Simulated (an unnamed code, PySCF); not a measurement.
Molecule: CF$_{3}$ (charge -1, singlet). It need not be the lowest isomer of its formula. Whether it binds its extra electron was not tested at this geometry. 
Structure (B3LYP-D3(BJ)/def2-TZVP (unnamed code) minimum search):
```xyz
4

C      0.0005    -0.0013     0.5550
F     -0.0165     1.2686    -0.1203
F      1.1064    -0.6197    -0.1258
F     -1.0903    -0.6480    -0.1239
```
Charge -1, spin multiplicity 1.

Total electronic energies in hartree. Correlated levels leave the core frozen unless marked. Spin-orbit coupling is left out. No relativistic terms. CBS marks a two-point X^-3 extrapolation of the correlation energy; Hartree-Fock from the larger set. The bracket is a focal-point correction in the basis named.

| level | program | energy (Eh) |
|---|---|---|
| B3LYP/def2-TZVPD | unnamed code | ___ |
| BHLYP-D3(BJ)/def2-TZVPD | unnamed code + dftd3 | -337.63942 |
| BHLYP/def2-TZVPD | unnamed code | -337.63788 |
| MN15-D3(BJ)/def2-TZVPD | PySCF + dftd3 | ___ |
| LC-wPBE/def2-TZVPD | unnamed code | ___ |
| RPA@PBE/cc-pVQZ | unnamed code | -337.76358 |
| CCSD/cc-pVTZ | unnamed code | -337.18425 |
| CCSD(T)/cc-pVDZ | PySCF | -336.85709 |
| RI-MP2/CBS(aug-cc-pVTZ,aug-cc-pVQZ)+[CCSD(T)-MP2]/aug-cc-pVTZ | unnamed code | -337.4072 |

Problem. Complete the blanks.

Solution. 
- B3LYP/def2-TZVPD, energy (Eh): -337.78182
- MN15-D3(BJ)/def2-TZVPD, energy (Eh): -337.49819
- LC-wPBE/def2-TZVPD, energy (Eh): -337.59118
